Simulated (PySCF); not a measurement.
# C₄H₇FO: spin-spin couplings at several levels of theory

Aim: compute the spin-spin couplings of C₄H₇FO (`C[C@@H](F)[C@@H]1CO1`) at several levels, and see how far they spread and what each costs.

Computed with PySCF 2.14.0, with density-fitted response routines of our own, on a single molecule in the gas phase. Atoms count from 0, in the outputs and in this text.

**1. Starting geometry**

13 atoms, charge 0, multiplicity 1; geometry from: PBE0-D3(BJ)/def2-SVP.

Bonds of the start (Å): C0–C1 1.51, C1–F2 1.38, C1–C3 1.51, C3–C4 1.46, C4–O5 1.41, O5–C3 1.41, C0–H6 1.10, C0–H7 1.10, C0–H8 1.10, C1–H9 1.10, C3–H10 1.10, C4–H11 1.10, C4–H12 1.10.

**2. Indirect couplings: HF/pcJ-1**

Job settings and geometry (Å):

```
{"job": {"kind": "j", "xc": "HF", "basis": "pcJ-1"}, "charge": 0, "multiplicity": 1}
C     -1.877746    -0.966900    -0.282274
C     -0.853042     0.135172    -0.186268
F     -1.103610     0.899879     0.936452
C      0.556375    -0.386117    -0.089420
C      1.682208     0.361659    -0.642859
O      1.148119    -0.762309    -1.310883
H     -1.832379    -1.608757     0.610960
H     -2.891189    -0.548623    -0.359335
H     -1.680829    -1.584103    -1.171464
H     -0.915515     0.794359    -1.070833
H      0.737489    -1.069689     0.753674
H      1.501613     1.332699    -1.122047
H      2.682493     0.229522    -0.211804
```

Method: HF/pcJ-1 indirect spin-spin coupling, non-relativistic, gas phase.

Run with:

```
> OMP_NUM_THREADS=1 python probes_run.py task.json out
```

One launch serves the whole session: the jobs run in the order shown.

Log:

```text
final grid: 105248 points
cycle   1  E = -329.6546152693  dE =  1.279e+00  |g| = 7.717e-01  |ddm| = 2.734e+00
cycle   2  E = -329.7517916844  dE = -9.718e-02  |g| = 4.843e-01  |ddm| = 7.021e-01
cycle   3  E = -329.7905058721  dE = -3.871e-02  |g| = 7.368e-02  |ddm| = 2.880e-01
cycle   4  E = -329.7920245421  dE = -1.519e-03  |g| = 2.114e-02  |ddm| = 7.622e-02
cycle   5  E = -329.7921438143  dE = -1.193e-04  |g| = 5.732e-03  |ddm| = 2.332e-02
cycle   6  E = -329.7921531420  dE = -9.328e-06  |g| = 2.012e-03  |ddm| = 6.963e-03
cycle   7  E = -329.7921546586  dE = -1.517e-06  |g| = 6.523e-04  |ddm| = 2.812e-03
cycle   8  E = -329.7921548527  dE = -1.940e-07  |g| = 1.433e-04  |ddm| = 1.138e-03
cycle   9  E = -329.7921548643  dE = -1.168e-08  |g| = 3.360e-05  |ddm| = 2.634e-04
cycle  10  E = -329.7921548648  dE = -5.007e-10  |g| = 1.164e-05  |ddm| = 4.919e-05
converged SCF energy = -329.7921548648

Indirect spin-spin couplings (Hz)
  i      j    bonds     total        FC       PSO       DSO        SD
  0 C    1 C    1     69.715    70.376    -0.910     0.249         -
  0 C    2 F    2     32.187    32.865    -1.320    -0.076     0.718
  0 C    3 C    2     -4.370    -4.264    -0.149     0.044         -
  0 C    4 C    3      5.053     5.126     0.010    -0.082         -
  0 C    5 O    3      0.344     0.309     0.032     0.003         -
  0 C    6 H    1    159.800   158.176     0.920     0.704         -
  0 C    7 H    1    163.531   161.952     0.910     0.669         -
  0 C    8 H    1    159.234   157.625     0.933     0.677         -
  0 C    9 H    2     -8.333    -8.231     0.012    -0.114         -
  0 C   10 H    3      3.008     2.988    -0.008     0.028         -
  0 C   11 H    4     -0.738    -0.705     0.226    -0.259         -
  0 C   12 H    4      0.376     0.401     0.325    -0.350         -
  1 C    2 F    1   -117.099  -169.121    27.693     0.873    23.456
  1 C    3 C    1     88.832    89.375    -0.881     0.338         -
  1 C    4 C    2     -4.988    -4.832    -0.166     0.010         -
  1 C    5 O    2     -5.259    -5.685     0.438    -0.012         -
  1 C    6 H    2    -16.061   -15.995    -0.062    -0.005         -
  1 C    7 H    2    -15.100   -14.992    -0.083    -0.025         -
  1 C    8 H    2     -7.542    -7.579    -0.004     0.042         -
  1 C    9 H    1    188.553   187.913    -0.662     1.301         -
  1 C   10 H    2     -0.943    -0.895    -0.043    -0.006         -
  1 C   11 H    3      3.410     3.488    -0.229     0.152         -
  1 C   12 H    3      1.311     1.357     0.341    -0.387         -
  2 F    3 C    2     45.929    48.576    -2.409     0.149    -0.387
  2 F    4 C    3     -0.168    -0.412     0.221    -0.089     0.112
  2 F    5 O    3     -1.056    -2.014     3.331     0.206    -2.578
  2 F    6 H    3      7.770     7.011     1.419    -0.197    -0.464
  2 F    7 H    3      5.520     4.696     1.542    -0.251    -0.467
  2 F    8 H    3     60.343    61.718     1.192    -2.041    -0.525
  2 F    9 H    2     61.161    58.164     8.357    -0.913    -4.447
  2 F   10 H    3     -1.465    -2.234     1.262    -0.180    -0.314
  2 F   11 H    4      0.313    -0.083     0.861    -0.121    -0.345
  3 C    4 C    1     55.559    56.286    -0.967     0.240         -
  3 C    5 O    1     17.940    17.830     0.223    -0.114         -
  3 C    6 H    3      5.348     5.398    -0.218     0.168         -
  3 C    7 H    3     11.780    11.814     0.329    -0.364         -
  3 C    8 H    3      1.092     1.129    -0.179     0.142         -
  3 C    9 H    2    -12.915   -12.926    -0.089     0.100         -
  3 C   10 H    1    212.532   211.676    -0.392     1.248         -
  3 C   11 H    2     -8.989    -9.026     0.300    -0.262         -
  3 C   12 H    2     -8.754    -8.782     0.307    -0.280         -
  4 C    5 O    1     18.126    18.074     0.142    -0.089         -
  4 C    6 H    4     -0.501    -0.451     0.272    -0.322         -
  4 C    7 H    4      1.665     1.693     0.329    -0.357         -
  4 C    8 H    4     -0.259    -0.217     0.241    -0.283         -
  4 C    9 H    3      3.960     3.888    -0.057     0.128         -
  4 C   10 H    2     -7.198    -7.203     0.315    -0.309         -
  4 C   11 H    1    215.730   214.981    -0.178     0.927         -
  4 C   12 H    1    217.139   216.396    -0.142     0.885         -
  5 O    7 H    4      0.233     0.239    -0.163     0.156         -
  5 O    8 H    4     -0.296    -0.248     0.086    -0.133         -
  5 O    9 H    3     -0.444    -0.263    -0.132    -0.049         -
  5 O   10 H    2     -6.988    -6.307    -0.870     0.188         -
  5 O   11 H    2     -6.722    -5.995    -0.943     0.216         -
  5 O   12 H    2     -6.801    -6.065    -0.964     0.228         -
  6 H    7 H    2    -27.875   -27.938     2.457    -2.394         -
  6 H    8 H    2    -29.427   -29.491     2.438    -2.374         -
  6 H    9 H    3     16.980    17.105     2.618    -2.743         -
  6 H   10 H    4     -0.516    -0.598    -1.296     1.377         -
  7 H    8 H    2    -29.788   -29.837     2.532    -2.484         -
  7 H    9 H    3      6.654     6.726     0.135    -0.207         -
  7 H   10 H    4     -0.650    -0.581     1.475    -1.544         -
  7 H   11 H    5     -0.444    -0.357     0.855    -0.942         -
  8 H    9 H    3      2.949     3.001     0.127    -0.178         -
  8 H   10 H    4     -0.318    -0.233     0.303    -0.388         -
  9 H   10 H    3     11.406    11.510     2.636    -2.741         -
  9 H   11 H    4     -0.463    -0.579    -1.761     1.876         -
  9 H   12 H    4     -0.385    -0.318     1.579    -1.646         -
 10 H   11 H    3      2.869     2.966     2.755    -2.852         -
 10 H   12 H    3      5.147     5.278     0.127    -0.258         -
 11 H   12 H    2     -3.742    -3.777     2.889    -2.854         -
```

Wall time 26 s (1 thread of Arm Neoverse V2, shared host); peak memory 0.89 GiB.

Couplings of 1 Hz or more over one to four bonds, nine at most for each number, with means over like pairs (isotopes 13C, 19F, 1H, 17O):

| pair | bonds | J (Hz) | Fermi contact (Hz) | dihedral (°) |
| --- | --- | --- | --- | --- |
| C4–H12 | 1 | 217.1 | 216.4 | – |
| C4–H11 | 1 | 215.7 | 215.0 | – |
| C3–H10 | 1 | 212.5 | 211.7 | – |
| C1–H9 | 1 | 188.6 | 187.9 | – |
| C0–H6 | 1 | 160.9 | 159.3 | – |
| C1–F2 | 1 | -117.1 | -169.1 | – |
| C1–C3 | 1 | 88.8 | 89.4 | – |
| C0–C1 | 1 | 69.7 | 70.4 | – |
| C3–C4 | 1 | 55.6 | 56.3 | – |
| F2–H9 | 2 | 61.2 | 58.2 | – |
| F2–C3 | 2 | 45.9 | 48.6 | – |
| C0–F2 | 2 | 32.2 | 32.9 | – |
| H6–H7 | 2 | -29.0 | -29.1 | – |
| C3–H9 | 2 | -12.9 | -12.9 | – |
| C1–H6 | 2 | -12.9 | -12.9 | – |
| C3–H11 | 2 | -9.0 | -9.0 | – |
| C3–H12 | 2 | -8.8 | -8.8 | – |
| C0–H9 | 2 | -8.3 | -8.2 | – |
| F2–H6 | 3 | 24.5 | 24.5 | – |
| H9–H10 | 3 | 11.4 | 11.5 | -179 |
| H6–H9 | 3 | 8.9 | 8.9 | – |
| C3–H6 | 3 | 6.1 | 6.1 | – |
| H10–H12 | 3 | 5.1 | 5.3 | 0 |
| C0–C4 | 3 | 5.1 | 5.1 | 149 |
| C4–H9 | 3 | 4.0 | 3.9 | 26 |
| C1–H11 | 3 | 3.4 | 3.5 | 1 |
| C0–H10 | 3 | 3.0 | 3.0 | -57 |

Means hide unlike values in this fixed geometry: C1–H6 from -16.1 to -7.5 Hz; F2–H6 from 5.5 to 60.3 Hz; H6–H9 from 2.9 to 17.0 Hz. They hold only if the pairs exchange fast.

The spin-dipole term was solved for some atoms only; pairs without it lack that part.

The response was solved for the nuclei of C, F, H alone, so couplings that need other nuclei can be missing.

Quadrupole couplings from the field gradients of the same density:

| atom | isotope | eQq/h (MHz) | η |
| --- | --- | --- | --- |
| O5 | 17O | 13.7 | 0.06 |

**3. Spin-spin couplings: LDA/pcJ-1**

Same as in step 2 but for these lines:

```diff
@@ -1,2 +1,2 @@
-{"job": {"kind": "j", "xc": "HF", "basis": "pcJ-1"}, "charge": 0, "multiplicity": 1}
+{"job": {"kind": "j", "xc": "LDA", "basis": "pcJ-1"}, "charge": 0, "multiplicity": 1}
 C     -1.877746    -0.966900    -0.282274
```

Level: LDA/pcJ-1 indirect spin-spin coupling, non-relativistic, gas phase.

Log:

```text
coarse grid: 10856 points
cycle   1  E = -328.8814580997  dE =  5.979e-01  |g| = 7.539e-01  |ddm| = 2.840e+00
cycle   2  E = -328.5978072292  dE =  2.837e-01  |g| = 1.456e+00  |ddm| = 1.806e+00
cycle   3  E = -328.9762828953  dE = -3.785e-01  |g| = 2.469e-01  |ddm| = 1.318e+00
cycle   4  E = -328.9867193456  dE = -1.044e-02  |g| = 9.834e-02  |ddm| = 2.195e-01
cycle   5  E = -328.9883106939  dE = -1.591e-03  |g| = 2.502e-02  |ddm| = 6.962e-02
cycle   6  E = -328.9883951891  dE = -8.450e-05  |g| = 9.959e-03  |ddm| = 2.291e-02
cycle   7  E = -328.9884131005  dE = -1.791e-05  |g| = 1.256e-03  |ddm| = 7.598e-03
cycle   8  E = -328.9884133544  dE = -2.538e-07  |g| = 6.585e-04  |ddm| = 1.415e-03
final grid: 105248 points
cycle   9  E = -329.0489797096  dE = -1.870e-04  |g| = 6.125e-03  |ddm| = 2.442e-02
cycle  10  E = -329.0489710705  dE =  8.639e-06  |g| = 8.395e-03  |ddm| = 8.923e-03
cycle  11  E = -329.0489844296  dE = -1.336e-05  |g| = 2.031e-03  |ddm| = 6.436e-03
cycle  12  E = -329.0489847969  dE = -3.672e-07  |g| = 1.132e-03  |ddm| = 1.958e-03
cycle  13  E = -329.0489850282  dE = -2.313e-07  |g| = 1.930e-04  |ddm| = 8.399e-04
cycle  14  E = -329.0489850341  dE = -5.968e-09  |g| = 4.113e-05  |ddm| = 1.525e-04
cycle  15  E = -329.0489850344  dE = -2.797e-10  |g| = 1.121e-05  |ddm| = 3.498e-05
converged SCF energy = -329.0489850344

Indirect spin-spin couplings (Hz)
  i      j    bonds     total        FC       PSO       DSO        SD
  0 C    1 C    1     25.052    25.992    -1.195     0.256         -
  0 C    2 F    2     14.766    15.676    -1.748    -0.076     0.914
  0 C    3 C    2      2.407     2.553    -0.190     0.044         -
  0 C    4 C    3      2.937     3.048    -0.029    -0.083         -
  0 C    5 O    3      0.504     0.460     0.041     0.003         -
  0 C    6 H    1    101.471    99.543     1.188     0.740         -
  0 C    7 H    1    104.801   102.915     1.181     0.705         -
  0 C    8 H    1    100.078    98.137     1.224     0.716         -
  0 C    9 H    2      1.664     1.808    -0.038    -0.106         -
  0 C   10 H    3      2.779     2.759    -0.010     0.029         -
  0 C   11 H    4     -0.263    -0.225     0.221    -0.259         -
  0 C   12 H    4      0.715     0.744     0.320    -0.350         -
  1 C    2 F    1   -240.717  -290.552    28.177     0.875    20.783
  1 C    3 C    1     37.270    38.079    -1.154     0.345         -
  1 C    4 C    2     -0.392    -0.180    -0.221     0.010         -
  1 C    5 O    2     -1.840    -2.471     0.643    -0.012         -
  1 C    6 H    2     -4.443    -4.341    -0.103     0.001         -
  1 C    7 H    2     -3.747    -3.593    -0.135    -0.019         -
  1 C    8 H    2      3.510     3.482    -0.020     0.048         -
  1 C    9 H    1    117.738   117.097    -0.717     1.358         -
  1 C   10 H    2      5.236     5.312    -0.078     0.002         -
  1 C   11 H    3      1.837     1.932    -0.249     0.154         -
  1 C   12 H    3      0.143     0.200     0.328    -0.386         -
  2 F    3 C    2     24.213    28.052    -3.713     0.150    -0.276
  2 F    4 C    3     -0.691    -1.005     0.297    -0.089     0.106
  2 F    5 O    3     12.148     9.208     5.149     0.206    -2.415
  2 F    6 H    3     11.247    10.036     1.722    -0.185    -0.326
  2 F    7 H    3      7.441     6.341     1.686    -0.240    -0.346
  2 F    8 H    3     50.491    51.829     0.727    -2.040    -0.026
  2 F    9 H    2     40.070    34.194     9.818    -0.879    -3.064
  2 F   10 H    3     -0.265    -1.100     1.265    -0.166    -0.264
  2 F   11 H    4      0.159    -0.294     0.884    -0.116    -0.315
  2 F   12 H    4      2.953     2.893     1.140    -0.903    -0.177
  3 C    4 C    1     18.905    19.376    -0.714     0.243         -
  3 C    5 O    1     29.080    29.143     0.051    -0.115         -
  3 C    6 H    3      4.618     4.676    -0.227     0.169         -
  3 C    7 H    3      9.072     9.118     0.318    -0.364         -
  3 C    8 H    3      0.090     0.150    -0.203     0.142         -
  3 C    9 H    2     -1.442    -1.435    -0.115     0.109         -
  3 C   10 H    1    141.357   140.428    -0.370     1.300         -
  3 C   11 H    2     -0.834    -0.938     0.361    -0.257         -
  3 C   12 H    2     -0.397    -0.480     0.358    -0.275         -
  4 C    5 O    1     29.312    29.553    -0.151    -0.090         -
  4 C    6 H    4     -0.243    -0.183     0.262    -0.322         -
  4 C    7 H    4      1.032     1.063     0.326    -0.357         -
  4 C    8 H    4      0.153     0.201     0.235    -0.283         -
  4 C    9 H    3      3.210     3.134    -0.053     0.130         -
  4 C   10 H    2      0.637     0.593     0.347    -0.304         -
  4 C   11 H    1    142.290   141.413    -0.103     0.980         -
  4 C   12 H    1    143.236   142.365    -0.067     0.938         -
  5 O    8 H    4     -0.482    -0.438     0.089    -0.133         -
  5 O    9 H    3     -0.992    -0.867    -0.074    -0.052         -
  5 O   10 H    2     -5.383    -4.592    -0.975     0.184         -
  5 O   11 H    2     -4.599    -3.759    -1.052     0.213         -
  5 O   12 H    2     -4.812    -3.955    -1.082     0.225         -
  6 H    7 H    2     -7.878    -8.030     2.488    -2.336         -
  6 H    8 H    2     -9.039    -9.190     2.465    -2.313         -
  6 H    9 H    3     10.833    10.959     2.602    -2.728         -
  6 H   10 H    4     -0.214    -0.282    -1.316     1.384         -
  7 H    8 H    2     -9.452    -9.588     2.561    -2.425         -
  7 H    9 H    3      3.892     3.965     0.106    -0.179         -
  7 H   10 H    4     -0.417    -0.352     1.473    -1.538         -
  7 H   11 H    5     -0.224    -0.142     0.857    -0.939         -
  8 H    9 H    3      1.201     1.248     0.105    -0.152         -
  8 H   10 H    4     -0.205    -0.122     0.293    -0.376         -
  9 H   10 H    3      6.533     6.636     2.620    -2.723         -
  9 H   12 H    4     -0.211    -0.154     1.582    -1.639         -
 10 H   11 H    3      1.228     1.296     2.767    -2.835         -
 10 H   12 H    3      2.635     2.739     0.127    -0.232         -
 11 H   12 H    2      5.257     5.182     2.864    -2.789         -
```

Wall time 18 s (1 thread of Arm Neoverse V2, shared host); peak memory 0.82 GiB.

This run: J(C1,F2) -240.7 Hz, J(C4,H12) 143.2 Hz, J(C4,H11) 142.3 Hz (means over like pairs).

**4. Indirect couplings: PBE/pcJ-1**

Same as in step 3 but for these lines:

```diff
@@ -1,2 +1,2 @@
-{"job": {"kind": "j", "xc": "LDA", "basis": "pcJ-1"}, "charge": 0, "multiplicity": 1}
+{"job": {"kind": "j", "xc": "PBE", "basis": "pcJ-1"}, "charge": 0, "multiplicity": 1}
 C     -1.877746    -0.966900    -0.282274
```

Method: PBE/pcJ-1 indirect spin-spin coupling, non-relativistic, gas phase.

Log:

```text
coarse grid: 10856 points
cycle   1  E = -331.1103064362  dE =  6.232e-01  |g| = 7.551e-01  |ddm| = 2.833e+00
cycle   2  E = -330.8315506604  dE =  2.788e-01  |g| = 1.452e+00  |ddm| = 1.788e+00
cycle   3  E = -331.2050543186  dE = -3.735e-01  |g| = 2.381e-01  |ddm| = 1.308e+00
cycle   4  E = -331.2153834331  dE = -1.033e-02  |g| = 8.146e-02  |ddm| = 2.048e-01
cycle   5  E = -331.2164203699  dE = -1.037e-03  |g| = 2.477e-02  |ddm| = 6.017e-02
cycle   6  E = -331.2165073537  dE = -8.698e-05  |g| = 9.135e-03  |ddm| = 2.260e-02
cycle   7  E = -331.2165230417  dE = -1.569e-05  |g| = 1.180e-03  |ddm| = 6.935e-03
cycle   8  E = -331.2165232953  dE = -2.536e-07  |g| = 5.379e-04  |ddm| = 1.285e-03
final grid: 105248 points
cycle   9  E = -331.2879255484  dE = -2.017e-04  |g| = 2.007e-02  |ddm| = 3.057e-02
cycle  10  E = -331.2876872479  dE =  2.383e-04  |g| = 4.132e-02  |ddm| = 3.529e-02
cycle  11  E = -331.2879956517  dE = -3.084e-04  |g| = 4.536e-03  |ddm| = 2.565e-02
cycle  12  E = -331.2879996703  dE = -4.019e-06  |g| = 1.322e-03  |ddm| = 4.205e-03
cycle  13  E = -331.2879999007  dE = -2.304e-07  |g| = 6.871e-04  |ddm| = 1.214e-03
cycle  14  E = -331.2879999699  dE = -6.913e-08  |g| = 7.038e-05  |ddm| = 5.056e-04
cycle  15  E = -331.2879999707  dE = -8.520e-10  |g| = 2.698e-05  |ddm| = 6.906e-05
converged SCF energy = -331.2879999707

Indirect spin-spin couplings (Hz)
  i      j    bonds     total        FC       PSO       DSO        SD
  0 C    1 C    1     34.785    35.709    -1.179     0.255         -
  0 C    2 F    2     19.597    20.798    -1.965    -0.075     0.840
  0 C    3 C    2      2.060     2.194    -0.178     0.044         -
  0 C    4 C    3      3.442     3.542    -0.017    -0.083         -
  0 C    5 O    3      0.387     0.349     0.036     0.003         -
  0 C    6 H    1    121.768   119.944     1.091     0.734         -
  0 C    7 H    1    125.182   123.393     1.090     0.699         -
  0 C    8 H    1    120.252   118.415     1.127     0.710         -
  0 C    9 H    2      0.944     1.084    -0.033    -0.107         -
  0 C   10 H    3      2.777     2.759    -0.011     0.030         -
  0 C   11 H    4     -0.296    -0.261     0.223    -0.259         -
  0 C   12 H    4      0.817     0.846     0.321    -0.350         -
  1 C    2 F    1   -252.057  -298.964    24.295     0.877    21.736
  1 C    3 C    1     47.931    48.741    -1.156     0.345         -
  1 C    4 C    2     -0.541    -0.341    -0.209     0.010         -
  1 C    5 O    2     -2.602    -3.204     0.614    -0.012         -
  1 C    6 H    2     -6.096    -5.999    -0.097     0.001         -
  1 C    7 H    2     -5.263    -5.114    -0.129    -0.020         -
  1 C    8 H    2      2.426     2.410    -0.031     0.047         -
  1 C    9 H    1    141.144   140.516    -0.724     1.352         -
  1 C   10 H    2      5.857     5.933    -0.077     0.001         -
  1 C   11 H    3      1.967     2.055    -0.242     0.154         -
  1 C   12 H    3      0.158     0.212     0.332    -0.386         -
  2 F    3 C    2     29.745    33.496    -3.518     0.150    -0.382
  2 F    4 C    3     -0.322    -0.645     0.286    -0.088     0.126
  2 F    5 O    3     10.534     8.202     4.787     0.206    -2.661
  2 F    6 H    3     10.213     9.115     1.624    -0.185    -0.340
  2 F    7 H    3      6.730     5.765     1.560    -0.240    -0.355
  2 F    8 H    3     51.101    52.533     0.719    -2.040    -0.111
  2 F    9 H    2     49.555    44.162     9.591    -0.881    -3.317
  2 F   10 H    3     -0.629    -1.404     1.225    -0.167    -0.283
  2 F   12 H    4      2.770     2.747     1.112    -0.904    -0.186
  3 C    4 C    1     26.564    27.071    -0.751     0.244         -
  3 C    5 O    1     29.345    29.281     0.179    -0.115         -
  3 C    6 H    3      4.809     4.863    -0.223     0.169         -
  3 C    7 H    3     10.152    10.195     0.320    -0.364         -
  3 C    8 H    3      0.235     0.292    -0.199     0.142         -
  3 C    9 H    2     -2.416    -2.408    -0.116     0.108         -
  3 C   10 H    1    165.328   164.408    -0.375     1.295         -
  3 C   11 H    2     -1.490    -1.586     0.353    -0.257         -
  3 C   12 H    2     -1.093    -1.166     0.347    -0.275         -
  4 C    5 O    1     29.545    29.605     0.031    -0.090         -
  4 C    6 H    4     -0.225    -0.167     0.264    -0.322         -
  4 C    7 H    4      1.350     1.382     0.325    -0.357         -
  4 C    9 H    3      3.403     3.329    -0.056     0.130         -
  4 C   10 H    2      0.134     0.099     0.339    -0.304         -
  4 C   11 H    1    167.401   166.543    -0.118     0.975         -
  4 C   12 H    1    168.157   167.302    -0.079     0.934         -
  5 O    8 H    4     -0.469    -0.429     0.093    -0.133         -
  5 O    9 H    3     -0.882    -0.759    -0.071    -0.052         -
  5 O   10 H    2     -6.348    -5.570    -0.962     0.184         -
  5 O   11 H    2     -5.654    -4.833    -1.035     0.213         -
  5 O   12 H    2     -5.855    -5.018    -1.062     0.225         -
  6 H    7 H    2    -11.468   -11.620     2.497    -2.345         -
  6 H    8 H    2    -12.911   -13.062     2.474    -2.322         -
  6 H    9 H    3     13.051    13.174     2.608    -2.731         -
  6 H   10 H    4     -0.168    -0.237    -1.316     1.385         -
  7 H    8 H    2    -13.309   -13.446     2.570    -2.433         -
  7 H    9 H    3      4.599     4.669     0.112    -0.182         -
  7 H   10 H    4     -0.394    -0.331     1.475    -1.539         -
  7 H   11 H    5     -0.255    -0.176     0.860    -0.939         -
  8 H    9 H    3      1.452     1.496     0.111    -0.155         -
  8 H   10 H    4     -0.164    -0.084     0.297    -0.377         -
  8 H   12 H    5      0.150     0.228     1.177    -1.255         -
  9 H   10 H    3      8.136     8.237     2.625    -2.727         -
  9 H   12 H    4     -0.200    -0.144     1.584    -1.640         -
 10 H   11 H    3      1.351     1.419     2.770    -2.838         -
 10 H   12 H    3      3.010     3.112     0.131    -0.233         -
 11 H   12 H    2      6.423     6.342     2.878    -2.797         -
```

Wall time 24 s (1 thread of Arm Neoverse V2, shared host); peak memory 0.82 GiB.

In short: J(C1,F2) -252.1 Hz, J(C4,H12) 168.2 Hz, J(C4,H11) 167.4 Hz (means over like pairs).

(Continued in part 2 of 4.)
